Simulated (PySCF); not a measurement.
```xyz
3
charge 0 multiplicity 1, angstrom
B    -0.6313    0.0000   -0.0894
O    -1.8231    0.0000   -0.2581
Cl    1.0327    0.0000    0.1462
```

Computed with PySCF, PBE0, basis B def2-TZVP, O def2-TZVP, Cl def2-TZVP (no relativity, density fitting).

This geometry of BOCl is a stationary point at this level.

(1) What is the point group?

(2) Is it a minimum?

(3) Which band is strongest in the infrared?

(4) What are the dipole moment and the gap between the highest occupied and lowest empty levels?

(5) Give the atomic charges and bond orders.

Answers

(1) C∞v.

(2) Yes: all harmonic wavenumbers are real.

(3) 2028 cm⁻¹ (σ+), 334 km/mol.

(4) 2.78 D and 9.84 eV.

(5) 
| atom | Mulliken | Löwdin | polar tensor | Mayer order to B1 |
| --- | --- | --- | --- | --- |
| B1 | 0.21 | -0.96 | 0.91 | – |
| O2 | -0.18 | 0.24 | -0.68 | 2.44 |
| Cl3 | -0.03 | 0.72 | -0.23 | 1.35 |

Only a few start shapes were tried, so a lower isomer may exist.

Cost: the PySCF run behind this (3 atoms in its input) took 15 s (wall time) on 2 threads of Arm Neoverse V2. The host was shared, so the time is rough.
